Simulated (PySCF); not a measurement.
Isomers C$_{14}$H$_{10}$:

A. `InChI=1S/C14H10/c1-3-7-13-11(5-1)9-10-12-6-2-4-8-14(12)13/h1-10H`
B. anthracene
C. `C(#Cc1ccccc1)c1ccccc1`

Spectrum 1. 1H NMR (300 MHz, computed): δ 8.55 (m, 2H), 8.19 (m, 4H), 7.70 (m, 4H). 13C{1H} NMR (computed): δ 134.8 (C), 134.4 (CH), 131.9 (CH), 131.1 (CH).

Spectrum 2. 1H NMR (300 MHz, computed): δ 8.96 (m, 2H), 7.99 (m, 2H), 7.86 (m, 2H), 7.85 (s, 2H), 7.79 (m, 2H). 13C{1H} NMR (computed): δ 135.4 (C), 134.1 (CH), 133.6 (C), 132.7 (CH), 131.9 (CH), 131.7 (CH), 127.5 (CH).

Spectrum 3. 1H NMR (300 MHz, computed): δ 7.68 (m, 4H), 7.47 (m, 4H), 7.40 (m, 2H). 13C{1H} NMR (computed): δ 138.6 (CH), 133.6 (CH), 133.4 (CH), 128.6 (C), 99.2 (C).

Method: shielding tensors at PBE0/pcSseg-1 (GIAO), PBE0-D3(BJ)/def2-SVP structure, spin–spin couplings from B3LYP/pcJ-1 (spin–dipole term left out of most H,H and C,H couplings), in PySCF (no solvent, relativity neglected, rapidly exchanging positions averaged, one computed conformer).

δ = σ(ref) − σ, references computed at the same level: TMS for 1H and 13C. Multiplet labels drop J under 1 Hz and among equivalent protons, and merge close values. Unscaled 3J(H,H) run several per cent high. Shifts are as computed. Against solution values, carbons near 30 ppm lie about +2 ppm off and those near 130 ppm about +5 ppm (rms about the fit 1.9 ppm; single classes can miss by 10 ppm). Of 1328 compounds with measured shifts, 309 miss one by over three times the rms of a fit or turn the order of signals round; such compounds aren't used in these exercises. Signals without a measured value on file couldn't be tested in this way; 1H shifts scatter by 0.2 ppm about their fit, and single ones miss by 0.5 ppm.

Q: Which spectrum belongs to which compound?

A: 1–B, 2–A, 3–C.

- Spectrum 1 (B): 4 13C signals; δC 134.4 is an aromatic CH; δC 131.9 is an aromatic CH.
- Spectrum 2 (A): 7 13C signals; δC 134.1 is an aromatic CH; δC 132.7 is an aromatic CH.
- Spectrum 3 (C): 5 13C signals; δC 138.6 is an aromatic CH; δC 133.6 is an aromatic CH.

Wall time of the runs with 24 atoms in the input: PBE0/pcSseg-1 NMR shielding (3 runs), 42 to 79 s each; B3LYP/pcJ-1 indirect spin-spin coupling (3 runs), 94 s to 2.7 min each. They ran on 2 threads of various Intel Xeon processors. Each time covers all that its run computed. The hosts were shared with other jobs.
